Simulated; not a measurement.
bcc V, treated with HSE06 (PAW).

An unreconstructed slab of the (110) face, in its r²SCAN geometry and not relaxed again under HSE06 (forces up to 0.34 eV/Å remain), has 6 atoms, two equal faces of 6.296 Å² each and an energy of -17463.0500 eV. A bulk cell of 2 atoms with the same orientation and in-plane k mesh has -5821.7218 eV. Energies are extrapolated to zero smearing.

Run with plane-wave cutoff 500 eV, 10×10×1 k mesh (along the axes of the cell as run), Fermi–Dirac smearing 0.1 eV, scalar-relativistic PAW data made under PBE.

Worked out: γ = (E_slab − N E_bulk per atom)/2A = [-17463.0500 − 6 × (-5821.7218/2)]/(2 × 6.296) = 0.1680 eV/Å². With 16.022 J/m² per eV/Å² this is 2.69 J/m², or 1.06 eV per surface cell and face.

Note: exact exchange on metals is sensitive to the k mesh and can open a false gap; the run warned that the count of filled bands differs between k points; the run warned that its SCF threshold was loose for the stress; the run warned that its exchange threshold was loose for the stress.

The program is a quantum-chemistry and plane-wave code.
